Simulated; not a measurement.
# SiS (SMILES [Si-]#[S+]) at 6 levels

We compute a comparison of 6 runs (BHLYP/STO-3G, PBE0/STO-3G, UPBE0/STO-3G, r2SCAN0/STO-3G, revPBE/STO-3G, FCI/STO-3G) of SiS. 

The results are computed with an electronic-structure code.

48 further runs of the same task are left out: 13 that didn't finish, 35 set aside as unsound or not needed.

## 1. The structure to begin with

SiS has 2 atoms, charge 0, and is taken as a singlet. As SMILES, `[Si-]#[S+]`. The S2–Si1 distance was set to 4.823 Å, away from the relaxed value.

## 2. The energy at BHLYP/STO-3G (run 1)

Contents of molecule.yaml:

```yaml
crystal:
  periodic: [false, false, false]
  atoms:
    - symbol: Si
      position_ang: [0.000000, 0.000000, -2.893979]
    - symbol: S
      position_ang: [0.000000, 0.000000, 1.929321]
basis:
  gaussian: {orbitals: STO-3G}
hamiltonian: {xc: {name: BHLYP}}
accuracy: high
```

On the command line:

```sh
$ dft run molecule.yaml --threads 1 --pin off --max-ram 2610MiB --events-out events.jsonl --progress --plain --runs-dir runs
```

What it wrote:

```text
Warning: RAYON_NUM_THREADS=1 ignored (pool sized by the plan → 1); use --threads N
Functional definition: BHLYP
  name "BHLYP"
  parameter a = 0.5
  exchange = (1 - a)*b88_x + a*exact_x
  correlation = lyp_c
262 factors; integrals over basis functions are off by at most 2.6e-9 eV
mean field evaluation 1: about -18462.2868 eV, gradient 9.9e0 eV
mean field evaluation 2: about -18326.4434 eV, gradient 2.7e1 eV
mean field evaluation 4: about -18460.9368 eV, gradient 2.9e1 eV
mean field evaluation 8: about -18489.6351 eV, gradient 7.5e0 eV
mean field evaluation 16: about -18490.4083 eV, gradient 6.5e-9 eV
mean field -18490.40833621 eV, -679.5099731069 hartree, gradient 5.3e-9 eV, S^2 0.000000; 2 other end points of the search recorded, 0 dependent functions left out
reference -18490.40835749 eV, -679.5099738887 hartree; 15, 15 occupied and 3, 3 virtual orbitals, 262 factors
Total energy: -18490.40835749 eV, -679.5099738887 hartree
```

Wall time 1.6 s (1 thread of Arm Neoverse N1, shared host).

## 3. A single-point energy at PBE0/STO-3G (run 2)

Contents of input.yaml:

```yaml
basis:
  gaussian: {orbitals: STO-3G}
crystal:
  periodic: [false, false, false]
  atoms:
    - {symbol: Si, position_ang: [0.000000, 0.000000, -2.893979]}
    - {symbol: S, position_ang: [0.000000, 0.000000, 1.929321]}
hamiltonian: {xc: {name: PBE0}}
accuracy: high
```

On the command line:

```sh
$ dft run input.yaml --threads 1 --pin off --max-ram 2610MiB --events-out events.jsonl --progress --plain --runs-dir runs
```

What it wrote:

```text
Warning: RAYON_NUM_THREADS=1 ignored (pool sized by the plan → 1); use --threads N
Functional definition: PBE0
  name "PBE0"
  parameter a = 0.25
  parameter kappa = 0.804
  parameter beta = 0.06672455060314922
  exchange = (1 - a)*pbe_x(kappa = kappa, mu = beta*pi^2/3) + a*exact_x
  correlation = pbe_c(beta = beta)
262 factors; integrals over basis functions are off by at most 2.6e-9 eV
mean field evaluation 1: about -18454.4797 eV, gradient 1.1e1 eV
mean field evaluation 2: about -18318.6097 eV, gradient 3.0e1 eV
mean field evaluation 4: about -18452.5056 eV, gradient 3.5e1 eV
mean field evaluation 8: about -18482.4672 eV, gradient 5.8e0 eV
mean field evaluation 16: about -18482.8045 eV, gradient 8.2e-9 eV
mean field evaluation 32: about -18482.6613 eV, gradient 2.2e0 eV
mean field -18482.80452416 eV, -679.2305381679 hartree, gradient 8.2e-9 eV, S^2 0.000000; 2 other end points of the search recorded, 0 dependent functions left out
reference -18482.80452563 eV, -679.2305382220 hartree; 15, 15 occupied and 3, 3 virtual orbitals, 262 factors
Total energy: -18482.80452563 eV, -679.2305382220 hartree
```

Wall time 1.9 s (1 thread of Arm Neoverse N1, shared host).

## 4. A single-point energy at UPBE0/STO-3G (run 3)

Contents of run.yaml:

```yaml
basis:
  gaussian: {orbitals: STO-3G}
crystal:
  periodic: [false, false, false]
  atoms:
    - {symbol: Si, position_ang: [0.000000, 0.000000, -2.893979]}
    - {symbol: S, position_ang: [0.000000, 0.000000, 1.929321]}
magnetization: {spin_polarized: true}
hamiltonian: {xc: pbe0}
accuracy: high
```

On the command line:

```sh
$ dft run run.yaml --threads 1 --pin off --max-ram 2610MiB --events-out events.jsonl --progress --plain --runs-dir runs
```

What it wrote, cut to the lines that bear on the results:

```text
Warning: RAYON_NUM_THREADS=1 ignored (pool sized by the plan → 1); use --threads N
[... 2 set-up lines as earlier in the session ...]
[...]
262 factors; integrals over basis functions are off by at most 2.6e-9 eV
[...]
mean field -18486.57892927 eV, -679.3692449974 hartree, gradient 2.8e-8 eV, S^2 1.995524; 6 other end points of the search recorded, 0 dependent functions left out
reference -18486.57893082 eV, -679.3692450546 hartree; 15, 15 occupied and 3, 3 virtual orbitals, 262 factors
Total energy: -18486.57893082 eV, -679.3692450546 hartree
```

Wall time 13 s (1 thread of Arm Neoverse N1, shared host); peak memory 0.11 GiB.

Runs 4 to 5 aren't shown in full; the table further down has their settings and results.

## 5. A single-point energy at FCI/STO-3G (run 6)

Contents of run.yaml:

```yaml
crystal:
  periodic: [false, false, false]
  atoms:
    - {symbol: Si, position_ang: [0.000000, 0.000000, -2.893979]}
    - {symbol: S, position_ang: [0.000000, 0.000000, 1.929321]}
basis:
  gaussian:
    orbitals: STO-3G
magnetization:
  spin_polarized: false
  initial_magnetization: 0
correlation:
  method: fci
  frozen_orbitals: {S: 5, Si: 5}
accuracy: high
```

On the command line:

```sh
$ dft run run.yaml --threads 1 --pin off --max-ram 2610MiB --events-out events.jsonl --progress --plain --runs-dir runs
```

What it wrote:

```text
Warning: RAYON_NUM_THREADS=1 ignored (pool sized by the plan → 1); use --threads N
[... 32 lines left out ...]
10 core orbitals not correlated: weight in the atoms' cores, before any rotation towards them, 1.000 or more for the frozen orbitals, at most 0.000 for the correlated occupied ones
[... 2 lines left out ...]
Total energy: -18465.91354556 eV, -678.6098061536 hartree
```

Run time: 2.7 s. Hardware: 1 thread of Arm Neoverse N1, shared host.

## 6. Overview of the runs

```csv
run,level,frozen core orbitals,energy (Eh),wall time
1,BHLYP/STO-3G,–,-679.509974,1.6 s
2,PBE0/STO-3G,–,-679.230538,1.9 s
3,UPBE0/STO-3G,–,-679.369245,13 s
4,r2SCAN0/STO-3G,–,-679.443231,8.4 s
5,revPBE/STO-3G,–,-679.401263,6.6 s
6,FCI/STO-3G,10,-678.609806,2.7 s
```

## 7. What came out

| quantity | value |
| --- | --- |
| run 6: total energy | -678.60981 Eh |
| run 6: correlation energy (10 core orbitals frozen) | -192.1 mEh |

What this shows: Totals of different functionals can't be ranked against each other. In runs 1, 2, 3, 4, 5, 6 the basis is minimal, so the values are rough. In runs 1, 2, 4, 5 a closed-shell determinant meets a far-stretched bond, which it describes badly. Spin contamination of the reference: run 3 ⟨S²⟩ = 2.00. Where it is this large, the reference is a mixture of spin states, and values that rest on it are in doubt. All runs together took 34 s, the longest 13 s.
